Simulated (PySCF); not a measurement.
Gas-phase reaction: 2 CH3COOH + C3H8 ⇌ CH3OH + 3 CH3CHO (ethanal)

Energies from PySCF, thermal terms from the rigid-rotor harmonic-oscillator model, ideal gas at 1 bar. The comparison is the NASA 1993 polynomial table, which mixes measured and estimated data. † marks an energy on the PBE0/def2-TZVP geometry and frequencies. All species are closed-shell singlets.

Levels: a) M06-2X/def2-TZVP†; b) BLYP/def2-TZVP†; c) HF/def2-TZVP†; d) LDA/def2-TZVP†.

Task: Order the levels by the distance of their ΔH°(298 K) from the table for this reaction, closest first.

Result: a (+8 kJ), c (-33 kJ), b (-48 kJ), d (+71 kJ)

The table gives 270 kJ. The order holds for this reaction alone, and for the 1993 entries, some of which have been revised since.
